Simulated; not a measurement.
Relaxed structures of C2H4OS, closed shell (PBE0-D4/def2-TZVP; forces vanish, vibrations not checked; lower isomers may exist, and structures with a doubtful reference or unclear bonds are left out; Å). Program: an electronic-structure code. Basis: def2-TZVPP. Cores are frozen in the correlated methods.

Task: Rank them by CCSD(T) energy, lowest first, and give each one's height above the lowest. Links in brackets join atoms within 1.22 times the sum of their covalent radii (1.1 for two metals). (Judge from chemistry; the value comes from the calculation.)
A.
C₂H₄OS (COC=S)
```
8
angstrom
C 0.1670 0.9555 -0.4058
O -0.5308 0.2081 0.5859
C -0.3321 -1.0930 0.6319
S 0.6265 -1.9910 -0.3126
H -0.1424 1.9882 -0.2630
H -0.0995 0.6006 -1.4027
H 1.2444 0.8468 -0.2715
H -0.9331 -1.5152 1.4378
```
B.
C₂H₄OS (O=CCS)
```
8
angstrom
C 0.4540 -0.1740 -0.5015
O -1.1156 0.2566 1.2690
C -0.4506 -0.5207 0.6456
S 0.4983 1.5761 -0.9191
H -0.3814 1.9163 0.0421
H 0.1259 -0.7704 -1.3604
H 1.4552 -0.5367 -0.2429
H -0.4636 -1.6027 0.8904
```
C.
C₂H₄OS ([CH3][O][C][SH])
```
8
angstrom
C 0.2569 0.7510 -0.4945
O -0.4768 0.1178 0.5629
C -0.4542 -1.1541 0.8184
S 0.4859 -2.2411 -0.1129
H 0.0146 1.8089 -0.4293
H -0.0571 0.3544 -1.4617
H 1.3288 0.6033 -0.3511
H 1.1501 -1.5632 -1.0931
```
D.
C₂H₄OS ([CH][O][CH2][SH])
```
8
angstrom
C -0.0048 0.7338 -0.3433
O -0.9408 -0.0895 0.3638
C -0.4432 -1.1009 0.9816
S 1.6618 0.0621 -0.1363
H -0.0964 1.7363 0.0755
H -0.3190 0.7330 -1.3874
H 2.1498 1.0684 -0.9006
H -1.3330 -1.5812 1.4464
```

Result: The calculation gives: B (0.00 kcal/mol), A (3.95 kcal/mol), C (51.54 kcal/mol), D (68.90 kcal/mol). Heights count from the lowest.

No T1 diagnostic of these runs exceeds 0.019. The restricted Hartree–Fock reference is unstable towards an unrestricted one at one or more of these structures.

For scale, one of the runs: CCSD(T)/def2-TZVPP, 191 basis functions, launched by `dft run in.yaml --threads 2 --pin off --events-out ev --progress --plain --max-ram 4352MiB`. Hardware: 2 CPU threads of an Arm Neoverse V2, shared host. Wall time 70 s; peak host memory 2.1 GiB.
